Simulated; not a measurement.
System: CH$_{3}$BFO (charge 0, doublet). It need not be the lowest isomer of its formula. SMILES: CO[B]F
Structure (B3LYP-D3(BJ)/def2-TZVP minimum search):
```xyz
7

B      0.8706     0.0741    -0.5469
F      1.3337     0.5754     0.5946
O     -0.3754    -0.3452    -0.7356
C     -1.3966    -0.3106     0.2827
H     -1.0102     0.1009     1.2143
H     -2.2165     0.3038    -0.0847
H     -1.7469    -1.3288     0.4416
```
Charge 0, spin multiplicity 2.


Wanted: enthalpy of formation at 298 K (from the atomisation energy, B3LYP-D3(BJ)/def2-TZVP harmonic zero-point and thermal terms from the program, and the atoms' enthalpies of formation in the G2/97 table, which holds older values for B and Si; no spin-orbit terms, and no core term in the frozen-core levels), in kcal/mol. Valence correlation only, unless marked. Open shells are spin-unrestricted. No spin-orbit coupling. Non-relativistic. The coupled-cluster limit lacks core correlation, which all-electron functionals hold. CBS marks a two-point X^-3 extrapolation of the correlation energy; Hartree-Fock from the larger set.

```
level                               program  enthalpy of formation at 298 K (kcal/mol)
---------------------------  --------------  -----------------------------------------
BLYP-D4/def2-TZVPD          unnamed + dftd4                                     -105.2
revPBE/def2-TZVPD                   unnamed                                      -93.1
BHLYP/def2-TZVPD                    unnamed                                      -75.1
r2SCAN0/def2-TZVPD                  unnamed                                      -93.7
B2GP-PLYP-D3(BJ)/def2-TZVPD  unnamed + dftd3                                      -95.5
```

Problem. Estimate the value at CCSD(T)/CBS(cc-pVTZ,cc-pVQZ) as computed with an electronic-structure code.

Solution. -99.3 kcal/mol, so B2GP-PLYP-D3(BJ)/def2-TZVPD differs from it by 3.8 kcal/mol.
